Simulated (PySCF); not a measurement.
C4H4F (charge +1).
Bonds: C1–C2, C2–C3, C3–C4, C4–F5, C2–C4 (double). Hydrogens: H6, H7, H8 on C1; H9 on C3.

The closed-shell ground state was solved at several levels (PySCF, density fitting, gas phase, non-relativistic). Isolated species at its PBE0-D3(BJ)/def2-SVP geometry, gas phase.

| level | basis functions | total energy (Eh) | HOMO (eV) | LUMO (eV) | gap (eV) |
| --- | --- | --- | --- | --- | --- |
| PBE0/pcSseg-1 | 105 | -253.9860 | -16.09 | -7.35 | 8.74 |
| wB97X-D/pcSseg-2 | 236 | -254.3137 | -17.91 | -5.38 | 12.53 |
| CAM-B3LYP/def2-SVPD | 135 | -254.0022 | -17.53 | -6.13 | 11.40 |

(1) What might B3LYP/pcJ-1 (175 basis functions) give for the same quantities?

(2) Over all these levels, which gives the widest orbital gap and which the narrowest?

Answers

(1) Total energy -254.2997 Eh, HOMO -15.87 eV, LUMO -7.60 eV, gap 8.27 eV.

(2) wB97X-D/pcSseg-2 (range-separated hybrid) has the widest, 12.53 eV, and B3LYP/pcJ-1 (global hybrid, 20 % exact exchange) the narrowest, 8.27 eV. Functional and basis both differ between the two, so the spread mixes both effects.

Note: wB97X-D ran without an empirical dispersion term, which enters the total energy and its gradient alone.

Wall-clock times with 9 atoms in the input: PBE0/pcSseg-1 NMR shielding, 5.4 s; B3LYP/pcJ-1 indirect spin-spin coupling, 15 s; wB97X-D/pcSseg-2 NMR shielding, 21 s; TDDFT CAM-B3LYP/def2-SVPD, 61 s. They ran on one thread (processor not recorded). This isn't a like-for-like benchmark.
